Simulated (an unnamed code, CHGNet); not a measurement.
Lattice parameter a (Å) of 28 elemental solids other than molecular ones, computed with the machine-learned potential CHGNet-r²SCAN (trained on r²SCAN data) and with r²SCAN (PAW; the unnamed code). The set holds measured phases with no doubt noted on the run or the magnetic state but for the caveats below. 19 more of the class have both values but aren't in it, for one of these reasons: built or high-temperature cells, doubts on the run or the magnetic state, unlike cells, values of zero, layered or molecular crystals, cells that aren't cubic. Solids without a value at one level (not run, failed, or a magnetic order lost), or held back for tests, aren't counted.

All rows, in order of the shift (worked out from unrounded values):

```
solid                 CHGNet-r²SCAN  r²SCAN  shift (%)
--------------------  -------------  ------  ---------
bcc Cs                        6.461   6.273      -2.92
bcc Na                        4.260   4.223      -0.86
bcc Nb                        3.320   3.303      -0.51
bcc Ta                        3.321   3.305      -0.49
grey tin (α-Sn)               6.590   6.566      -0.37
bcc Ba                        5.086   5.070      -0.31
fcc Au                        4.136   4.125      -0.27
fcc Ca                        5.582   5.568      -0.25
fcc Ir                        3.853   3.844      -0.23
fcc Pd                        3.916   3.908      -0.19
fcc Rh                        3.806   3.800      -0.16
fcc Ag                        4.110   4.104      -0.16
diamond-structure Ge          5.682   5.675      -0.13
fcc Pt                        3.945   3.940      -0.12
bcc Mo                        3.154   3.151      -0.11
bcc Fe                        2.868   2.866      -0.09
bcc W                         3.171   3.169      -0.07
fcc Ni                        3.480   3.478      -0.06
fcc Cu                        3.578   3.577      -0.03
diamond                       3.559   3.560      +0.02
diamond-structure Si          5.441   5.444      +0.06
bcc V                         2.979   2.982      +0.12
fcc Pb                        4.988   4.994      +0.12
fcc Al                        3.986   3.992      +0.15
fcc Sr                        6.090   6.101      +0.18
bcc K                         5.307   5.348      +0.77
bcc Rb                        5.653   5.747      +1.67
bcc Li                        3.413   3.477      +1.86
```

The shift from CHGNet-r²SCAN to r²SCAN has a median of -0.12 %, and eight in ten lie between -0.50 % and +0.36 %; r²SCAN is the larger in 9 of 28.

The unnamed code's runs of these crystals have no spin polarisation, but for bcc Fe, fcc Ni. A magnetic state wasn't tried for fcc Pd, bcc V, fcc Pt, fcc Rh with meta-GGA or hybrid levels, which favour moments.

Density-functional runs with spin start from parallel moments for bcc Fe, parallel moments for fcc Ni.

Spin–orbit coupling is left out, also for the solids with elements from indium on (bcc Ta, fcc Pt, bcc Ba, grey tin (α-Sn), bcc W, fcc Ir, bcc Cs, fcc Pb, fcc Au); its size isn't shown.

The unnamed code's density-functional and Hartree–Fock values are scalar-relativistic unless marked +SOC, with PAW data made under PBE.
